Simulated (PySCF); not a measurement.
Molecule: `InChI=1S/CH8Si2/c2-1-3/h1H2,2-3H3`.

Geometry:
```json
{"atom": "Si1", "x (Å)": "1.442", "y (Å)": "0.714", "z (Å)": "0.010"}
{"atom": "C2", "x (Å)": "0.231", "y (Å)": "-0.720", "z (Å)": "-0.134"}
{"atom": "Si3", "x (Å)": "-1.584", "y (Å)": "-0.263", "z (Å)": "0.062"}
{"atom": "H4", "x (Å)": "2.850", "y (Å)": "0.244", "z (Å)": "-0.175"}
{"atom": "H5", "x (Å)": "1.148", "y (Å)": "1.748", "z (Å)": "-1.029"}
{"atom": "H6", "x (Å)": "1.329", "y (Å)": "1.354", "z (Å)": "1.357"}
{"atom": "H7", "x (Å)": "0.490", "y (Å)": "-1.478", "z (Å)": "0.626"}
{"atom": "H8", "x (Å)": "0.368", "y (Å)": "-1.198", "z (Å)": "-1.120"}
{"atom": "H9", "x (Å)": "-1.986", "y (Å)": "0.723", "z (Å)": "-0.987"}
{"atom": "H10", "x (Å)": "-1.822", "y (Å)": "0.354", "z (Å)": "1.403"}
{"atom": "H11", "x (Å)": "-2.455", "y (Å)": "-1.472", "z (Å)": "-0.065"}
```

Spin–spin couplings on one PBE0-D3(BJ)/def2-SVP geometry, PySCF 2.14.0 with density-fitted response routines, gas phase, non-relativistic, equivalent pairs averaged (spin–dipole term only in couplings to heteroatoms); isotopes 29Si, 1H, 13C; basis pcJ-1.

How do the couplings (Hz) change with the functional? Times are CPU seconds on shared hosts with different chips, so compare them loosely.

Results:


| functional | functions | 1J(Si1,H4) | 1J(C2,H7) | 1J(Si1,C2) | 2J(H7,H8) | 2J(Si1,H7) | 2J(Si1,Si3) | 2J(C2,H4) | core-s |
| --- | --- | --- | --- | --- | --- | --- | --- | --- | --- |
| HF | 169 | -245.7 | 148.6 | -85.0 | -30.5 | 21.8 | -14.2 | 4.5 | 10 |
| LDA | 169 | -171.3 | 101.1 | -24.1 | -9.2 | 4.7 | -0.3 | 4.0 | 14 |
| PBE | 169 | -189.9 | 117.9 | -33.4 | -13.4 | 6.8 | -1.6 | 4.4 | 21 |
| KT2 | 169 | -216.8 | 124.7 | -29.5 | -18.1 | 8.3 | -2.9 | 4.3 | 23 |
| B3LYP | 169 | -211.6 | 127.8 | -43.5 | -15.2 | 8.3 | -2.7 | 6.1 | 19 |
| PBE0 | 169 | -197.4 | 120.5 | -41.9 | -15.6 | 9.1 | -3.9 | 4.5 | 27 |
| B97-2 | 169 | -208.6 | 114.8 | -50.7 | -13.4 | 7.7 | -2.5 | 4.6 | 27 |
| BHandHLYP | 169 | -223.3 | 135.8 | -55.5 | -18.7 | 11.5 | -5.6 | 6.6 | 30 |
| CAM-B3LYP | 169 | -207.2 | 125.0 | -44.7 | -15.5 | 9.0 | -3.2 | 6.2 | 39 |

Hardware used for the timed runs behind this: one thread of Arm Neoverse N1 or Arm Neoverse V2 (where recorded). Some machines were shared with other jobs.
